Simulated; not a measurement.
Harmonic frequencies (cm⁻¹) at PBE0-D4/def2-TZVP from the program: 108, 182, 256, 273, 465, 544, 657, 838, 923, 1048, 1125, 1197, 1249, 1251, 1343, 1440, 1497, 1823, 3043, 3086, 3261.

Each molecule was computed in one conformer, which needn't be the lowest.

Problem. Which molecule is it?
A. `F/C=C/C(F)F`
B. `FC1CC1(F)F`
C. `CC(F)=C(F)F`
D. `F/C=C(\F)CF`

Solution. D.

Wall-clock times of runs on species here: PBE0-D4/def2-TZVP vibrational analysis (4 runs), 81 s to 1.9 min each. They ran on 4 threads of Arm Neoverse V1 or Arm Neoverse V2. Shared hosts; development build.
